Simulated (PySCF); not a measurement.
**Atomic charges against the basis set**

Compound: C3H7P.
Structure used (PBE0-D3(BJ)/def2-SVP), in Å, numbered top down from 1:
```xyz
11
C3H7P angstrom
C      1.984   -0.177   -0.643
C      1.004   -0.337    0.251
P     -0.268    0.885    0.703
C     -1.804   -0.017    0.178
H      2.054    0.720   -1.267
H      2.760   -0.937   -0.782
H      0.986   -1.253    0.858
H     -0.122    1.722   -0.445
H     -1.737   -0.429   -0.839
H     -2.659    0.673    0.237
H     -1.992   -0.838    0.886
```

PBE0 throughout (PySCF), one geometry, spherical d and f functions. Isolated species at its PBE0-D3(BJ)/def2-SVP geometry (one conformer only). The first 7 of 9 kinds of atom are listed.

Mulliken charges (e):

```json
{"basis": "pcSseg-0", "functions": "54", "C1": "-0.375", "C2": "-0.642", "P3": "+0.413", "C4": "-1.022", "H5": "+0.219", "H6": "+0.227", "H7": "+0.253"}
{"basis": "cc-pVDZ", "functions": "95", "C1": "-0.034", "C2": "-0.216", "P3": "+0.130", "C4": "-0.243", "H5": "+0.044", "H6": "+0.049", "H7": "+0.045"}
{"basis": "aug-cc-pVDZ", "functions": "159", "C1": "+0.465", "C2": "+0.629", "P3": "-0.014", "C4": "+0.322", "H5": "-0.397", "H6": "-0.340", "H7": "-0.534"}
{"basis": "IGLO-III", "functions": "219", "C1": "-0.286", "C2": "-0.187", "P3": "+0.398", "C4": "-0.558", "H5": "+0.108", "H6": "+0.103", "H7": "+0.096"}
{"basis": "cc-pVTZ", "functions": "222", "C1": "-0.255", "C2": "-0.172", "P3": "+0.086", "C4": "-0.343", "H5": "+0.116", "H6": "+0.124", "H7": "+0.108"}
```

IAO charges (e):

```
      basis  functions      C1      C2      P3      C4      H5      H6      H7
   pcSseg-0         54  -0.293  -0.327  +0.300  -0.604  +0.141  +0.151  +0.156
    cc-pVDZ         95  -0.302  -0.330  +0.361  -0.595  +0.143  +0.149  +0.149
aug-cc-pVDZ        159  -0.316  -0.332  +0.357  -0.606  +0.148  +0.154  +0.154
   IGLO-III        219  -0.317  -0.342  +0.388  -0.620  +0.148  +0.154  +0.154
    cc-pVTZ        222  -0.313  -0.339  +0.376  -0.617  +0.148  +0.154  +0.154
```

Hirshfeld charges (e):

| basis | functions | C1 | C2 | P3 | C4 | H5 | H6 | H7 |
| --- | --- | --- | --- | --- | --- | --- | --- | --- |
| pcSseg-0 | 54 | -0.098 | -0.096 | +0.116 | -0.149 | +0.039 | +0.047 | +0.039 |
| cc-pVDZ | 95 | -0.099 | -0.095 | +0.107 | -0.155 | +0.042 | +0.046 | +0.044 |
| aug-cc-pVDZ | 159 | -0.106 | -0.105 | +0.116 | -0.172 | +0.046 | +0.049 | +0.049 |
| IGLO-III | 219 | -0.109 | -0.103 | +0.123 | -0.170 | +0.044 | +0.048 | +0.047 |
| cc-pVTZ | 222 | -0.103 | -0.100 | +0.107 | -0.166 | +0.045 | +0.048 | +0.048 |

Task: Which scheme is steadiest as the basis changes?

Result: Largest range over the bases for any column: Hirshfeld 0.02 e, IAO 0.09 e, Mulliken 1.34 e. Hirshfeld charges move least and Mulliken charges most, counted in e.

Task: How much do the charges still move between the two largest bases, IGLO-III and cc-pVTZ?

Result: At most, over all atoms: Mulliken 0.312 e, IAO 0.013 e, Hirshfeld 0.015 e.

Task: What do the same runs give for the total energy, the frontier levels and the dipole moment?

Result: 
```csv
basis,energy (Eh),HOMO (eV),LUMO (eV),μ (D)
pcSseg-0,-458.9010,-6.58,-0.02,1.41
cc-pVDZ,-459.5752,-6.47,0.01,1.18
aug-cc-pVDZ,-459.5839,-6.59,-0.39,1.24
IGLO-III,-459.6298,-6.56,-0.32,1.11
cc-pVTZ,-459.6277,-6.57,-0.22,1.20
```

The dipole is fixed by the density alone, so its range of 0.30 D shows that the density itself changes with the basis, not only its division among atoms.

Wall times with 11 atoms in the input: PBE0/pcSseg-0 NMR shielding, 3.1 s; PBE0/cc-pVDZ NMR shielding, 5.8 s; PBE0/aug-cc-pVDZ NMR shielding, 11 s; PBE0/IGLO-III NMR shielding, 17 s; PBE0/cc-pVTZ NMR shielding, 17 s. They ran on one thread of Intel Xeon Platinum 8375C. Each time covers all that its run computed. The hosts were shared with other jobs.
